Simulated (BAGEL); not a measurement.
# ROHF/def2-SVPD (density fitting with cc-pvqz-jkfit) run of C3H3 (cyclopropenyl radical)

What is the energy change on altering one bond length of C3H3 (cyclopropenyl radical) at ROHF/def2-SVPD (density fitting with cc-pvqz-jkfit)? 

Program for the calculation: BAGEL 1.2.2.

1 further run of the same task is left out (set aside as unsound or not needed).

### 1 The molecule

The species is C3H3 (6 atoms), meant as a doublet with charge 0. As SMILES, `[CH]1C=C1`. Geometry: relaxed at PBE0-D4/def2-TZVP.

Bond lengths: C1–C2 1.451 Å, C1–C3 1.451 Å, C2–C3 1.307 Å, C1–H4 1.090 Å, C2–H5 1.077 Å, C3–H6 1.077 Å. Angles: C1–C2–C3 63.2°, C2–C1–C3 53.5°, C1–C3–C2 63.2°, C1–C2–H5 148.3°, C3–C2–H5 148.5°, C2–C1–H4 129.6°, C3–C1–H4 129.6°, C1–C3–H6 148.3°, C2–C3–H6 148.5°.

### 2 A single-point energy at ROHF/def2-SVPD (density fitting with cc-pvqz-jkfit)

input.json reads:

```json
{ "bagel" : [

{
  "title" : "molecule",
  "basis" : "def2-svpd.json",
  "df_basis" : "cc-pvqz-jkfit",
  "angstrom" : "true",
  "geometry" : [
    { "atom" : "C", "xyz" : [      -0.672510,      -0.511460,      -0.389220 ] },
    { "atom" : "C", "xyz" : [       0.569550,       0.236690,      -0.449260 ] },
    { "atom" : "C", "xyz" : [       0.154530,      -0.120620,       0.737460 ] },
    { "atom" : "H", "xyz" : [      -1.684210,      -0.200530,      -0.649440 ] },
    { "atom" : "H", "xyz" : [       1.315420,       0.727680,      -1.051860 ] },
    { "atom" : "H", "xyz" : [       0.317210,      -0.131770,       1.802310 ] }
  ]
},

{
  "title" : "rohf",
  "nopen" : 1
},

{
  "title" : "print",
  "file" : "orbitals.molden",
  "orbitals" : "true"
}

]}
```

The basis set def2-SVPD is read from a file made from the Basis Set Exchange's data (not shown).

Started as:

```
$ BAGEL_NUM_THREADS=1 BAGEL input.json > input.out
```

What it wrote:

```text
* using 1 threads per process

  ===============================================================
  ===============================================================

  *** Geometry ***

  { "atom" : "C", "xyz" : [     -1.270860,     -0.966519,     -0.735519 ] },
  { "atom" : "C", "xyz" : [      1.076294,      0.447279,     -0.848978 ] },
  { "atom" : "C", "xyz" : [      0.292019,     -0.227939,      1.393597 ] },
  { "atom" : "H", "xyz" : [     -3.182696,     -0.378947,     -1.227264 ] },
  { "atom" : "H", "xyz" : [      2.485784,      1.375116,     -1.987727 ] },
  { "atom" : "H", "xyz" : [      0.599440,     -0.249009,      3.405872 ] },

  Number of auxiliary basis functions:      471

  Since a DF basis is specified, we compute 2- and 3-index integrals:
    o Being stored without compression. Storage requirement is 0.027 GB

  Number of basis functions:       84
  Number of electrons      :       21

    * METHOD: MOLECULE                             0.14

  *** Open-shell HF ***

  === Nuclear Repulsion ===
    58.2705417905

      * DIIS with orbital gradients will be used.

  === ROHF iteration (def2-svpd.json) ===
      0       -115.01554908          0.02872050           0.06
      1       -115.09413871          0.01380009           0.06
      2       -115.10616924          0.00553104           0.06
      3       -115.10896345          0.00163868           0.06
      4       -115.10964906          0.00065087           0.06
      5       -115.10990953          0.00034044           0.05
      6       -115.10997752          0.00005330           0.06
      7       -115.11005554          0.00002171           0.06
      8       -115.11006128          0.00000731           0.07
      9       -115.11006375          0.00000249           0.06
     10       -115.11006517          0.00000077           0.06
     11       -115.11006542          0.00000022           0.07
     12       -115.11006544          0.00000008           0.06
     13       -115.11006546          0.00000002           0.07
     14       -115.11006546          0.00000001           0.06
     15       -115.11006546          0.00000001           0.05
    * SCF iteration converged.

    * S^2 (ROHF) is 0.7500

    * Permanent dipole moment:
           (   -0.255713,    -0.406790,    -0.211914) a.u.

    * METHOD: ROHF                                 1.05

    * METHOD: PRINT                                0.01

  ===============================================================
```

Wall time 1.6 s (1 thread of Intel Xeon 6975P-C (Granite Rapids), shared host); peak memory 0.09 GiB.

### 3 The distorted shape

input.json reads:

```json
{ "bagel" : [

{
  "title" : "molecule",
  "basis" : "def2-svpd.json",
  "df_basis" : "cc-pvqz-jkfit",
  "angstrom" : "true",
  "geometry" : [
    { "atom" : "C", "xyz" : [    0.136888,   -0.760216,   -0.181034 ] },
    { "atom" : "C", "xyz" : [    1.378948,   -0.012066,   -0.241074 ] },
    { "atom" : "C", "xyz" : [    0.963928,   -0.369376,    0.945646 ] },
    { "atom" : "H", "xyz" : [   -1.684210,   -0.200530,   -0.649440 ] },
    { "atom" : "H", "xyz" : [    2.124818,    0.478924,   -0.843674 ] },
    { "atom" : "H", "xyz" : [    1.126608,   -0.380526,    2.010496 ] }
  ]
},
{ "title" : "rohf", "charge" : 0, "nopen" : 1 },
{ "title" : "print", "file" : "orbitals.molden", "orbitals" : "true" }

]}
```

The basis set def2-SVPD is read from a file made from the Basis Set Exchange's data (not shown).

Started as:

```
$ BAGEL_NUM_THREADS=1 BAGEL input.json > input.out
```

What it wrote:

```text
* using 1 threads per process

  ===============================================================
  ===============================================================

  *** Geometry ***

  { "atom" : "C", "xyz" : [      0.258681,     -1.436600,     -0.342105 ] },
  { "atom" : "C", "xyz" : [      2.605834,     -0.022801,     -0.455564 ] },
  { "atom" : "C", "xyz" : [      1.821560,     -0.698019,      1.787012 ] },
  { "atom" : "H", "xyz" : [     -3.182696,     -0.378947,     -1.227264 ] },
  { "atom" : "H", "xyz" : [      4.015324,      0.905035,     -1.594313 ] },
  { "atom" : "H", "xyz" : [      2.128981,     -0.719090,      3.799287 ] },

  Number of auxiliary basis functions:      471

  Since a DF basis is specified, we compute 2- and 3-index integrals:
    o Being stored without compression. Storage requirement is 0.027 GB

  Number of basis functions:       84
  Number of electrons      :       21

    * METHOD: MOLECULE                             0.14

  *** Open-shell HF ***

  === Nuclear Repulsion ===
    56.2101967456

      * DIIS with orbital gradients will be used.

  === ROHF iteration (def2-svpd.json) ===
      0       -114.92447374          0.02430994           0.05
      1       -114.99483972          0.01215616           0.05
      2       -115.00860811          0.00498419           0.05
      3       -115.01379389          0.00241688           0.05
      4       -115.01794139          0.00192284           0.05
      5       -115.02151247          0.00131041           0.05
      6       -115.02273061          0.00041419           0.06
      7       -115.02437129          0.00011596           0.05
      8       -115.02408438          0.00005262           0.06
      9       -115.02410523          0.00001517           0.05
     10       -115.02413664          0.00000465           0.06
     11       -115.02413206          0.00000209           0.06
     12       -115.02413163          0.00000102           0.05
     13       -115.02413099          0.00000032           0.06
     14       -115.02413135          0.00000014           0.05
     15       -115.02413141          0.00000006           0.05
     16       -115.02413138          0.00000002           0.05
     17       -115.02413136          0.00000001           0.05
    * SCF iteration converged.

    * S^2 (ROHF) is 0.7500

    * Permanent dipole moment:
           (   -1.291416,    -0.513744,    -0.606375) a.u.

    * METHOD: ROHF                                 0.99

    * METHOD: PRINT                                0.01

  ===============================================================
```

Wall time 1.5 s (1 thread of Intel Xeon 6975P-C (Granite Rapids), shared host); peak memory 0.09 GiB.

### 4 Outcome

At ROHF/def2-SVPD (density fitting with cc-pvqz-jkfit):

| quantity | value |
| --- | --- |
| first shape: total energy | -115.11007 Eh |
| first shape: dipole moment | 1.33 D |
| first shape: ⟨S²⟩ | 0.750 |
| distorted shape: total energy | -115.02413 Eh |
| distorted shape: dipole moment | 3.85 D |
| distorted shape: ⟨S²⟩ | 0.750 |
| energy change with the C1–H4 bond stretched from 1.090 to 1.962 Å | 2.338 eV |

In words: With the C1–H4 bond stretched from 1.090 to 1.962 Å the energy rises by 2.34 eV (226 kJ/mol). The first shape isn't relaxed at this level, so the change isn't measured from a minimum.
